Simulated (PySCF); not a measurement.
Gas-phase reaction: C4H8 (1-butene) + HCHO (formaldehyde) → C4H10 (n-butane) + CO

Energies from PySCF (xtb for GFN2), thermal terms from the rigid-rotor harmonic-oscillator model, ideal gas at 1 bar. 'Table' is the NASA 1993 thermochemical table (part measured, part estimated). † marks an energy on the PBE0/def2-TZVP geometry and frequencies; other levels use their own. CCSD(T) freezes the core. 6-31G* has spherical d functions here. All species are closed-shell singlets. B3LYP is the form with VWN-RPA correlation. CCSD(T) isn't extrapolated to the basis-set limit.

Levels: a) HF/def2-TZVP†; b) GFN2-xTB; c) B3LYP/6-31G*; d) HF/6-31G*; e) CCSD(T)/def2-SVP†.

Q: Order the levels by the distance of their ΔH°(298 K) from the table for this reaction, closest first.

A: c (+10 kJ), e (-18 kJ), a (-27 kJ), d (-40 kJ), b (+120 kJ)

The table gives -127 kJ. The order holds for this reaction alone, and for the 1993 entries, some of which have been revised since.
